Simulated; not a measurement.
Predict the output of the script below (the Python package of the program (0.2.0)).

Input file `ch4bn.xyz`:
```text
7

B    -0.86000    0.30470   -0.60150
C     0.32140    0.09440    0.30910
N     0.84890   -1.05560    0.32220
H    -1.26120   -0.50840   -1.29500
H    -1.41750    1.40710   -0.65330
H     0.70690    0.92010    0.92650
H     1.72280   -1.23020    0.94620
```

`ch4bn_cas.py`:
```python
"""Static correlation in CH4BN: natural occupations of an active space."""

import dft as az

system = az.Crystal.molecule_from_extxyz("ch4bn.xyz")

base = (
    system.calculation()
    .basis(gaussian="cc-pVDZ")
    .correlation(active_electrons=2, active_orbitals=2)
)
for method in [None, "sc_nevpt2"]:
    r = (base if method is None else base.correlation(method)).run(threads=1, backend="cpu").report
    space = r["configurations"]
    state = space["states"][0]
    print(method or "casscf", f"total {r['free_energy_ev'] / 27.211386246:.6f} Ha, active-space state {state['energy']['hartree']:.6f} Ha, mean field {r['reference_energy_ev'] / 27.211386246:.6f} Ha")
    print("  determinants", state["n_determinants"], " natural occupations", [round(n, 3) for n in space["natural_occupations"]])
```

```console
$ python ch4bn_cas.py
casscf total -119.309600 Ha, active-space state -119.309600 Ha, mean field -119.276610 Ha
  determinants 4  natural occupations [1.904, 0.096]
sc_nevpt2 total -119.653467 Ha, active-space state -119.309600 Ha, mean field -119.276610 Ha
  determinants 4  natural occupations [1.904, 0.096]
```

Caveats:
- Total energies depend on the basis set; only differences at equal settings carry meaning.
- The geometry is a force-field or estimated start, not a minimum of this method, and the basis set is short of its limit. The active space starts as a window about the frontier orbitals and is then optimised, not chosen by chemistry.
- Timing: 1.7 s on 1 thread of Arm Neoverse V2 (shared host), peak memory 0.16 GiB.
